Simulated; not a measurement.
Molecule: C$_{6}$H$_{11}$ (charge 0, doublet). It need not be the lowest isomer of its formula. 
Geometry from a B3LYP-D3(BJ)/def2-TZVP optimisation:
```xyz
17

C     -1.7710     0.0900    -0.7880
C     -2.5538     1.1630    -0.1219
C     -0.6475    -0.5918    -0.0934
C      0.6330     0.2819     0.0119
C      1.7317    -0.4111     0.7523
C      2.9086    -0.7460     0.2385
H     -1.8724    -0.0379    -1.8593
H     -2.7530     0.9192     0.9267
H     -2.0206     2.1267    -0.1177
H     -3.5094     1.3388    -0.6194
H     -0.9499    -0.8668     0.9247
H     -0.3834    -1.5190    -0.6076
H      0.9698     0.5537    -0.9913
H      0.3730     1.2126     0.5267
H      1.5158    -0.6697     1.7867
H      3.1640    -0.5120    -0.7892
H      3.6598    -1.2612     0.8234
```
Charge 0, spin multiplicity 2.


Quantity: enthalpy of formation at 298 K (from the atomisation energy, B3LYP-D3(BJ)/def2-TZVP harmonic zero-point and thermal terms from the program, and the atoms' enthalpies of formation in the G2/97 table; no spin-orbit terms, and no core term in the frozen-core levels), in kcal/mol. Valence correlation only, unless marked. UHF or UKS for open shells. Spin-orbit coupling is left out. No relativistic terms. The coupled-cluster limit lacks core correlation, which all-electron functionals hold. CBS(X,Y): correlation extrapolated as X^-3; Hartree-Fock from the larger set. [CCSD(T)-MP2]/basis is that difference in the basis named.

```tsv
level	program	enthalpy of formation at 298 K (kcal/mol)
HF/STO-3G	unnamed code	144.5
```

### Question
Estimate the value at RI-MP2/CBS(cc-pVTZ,cc-pVQZ)+[CCSD(T)-MP2]/cc-pVTZ as computed with an electronic-structure code.

### Answer
39.7 kcal/mol, so HF/STO-3G differs from it by 104.8 kcal/mol.
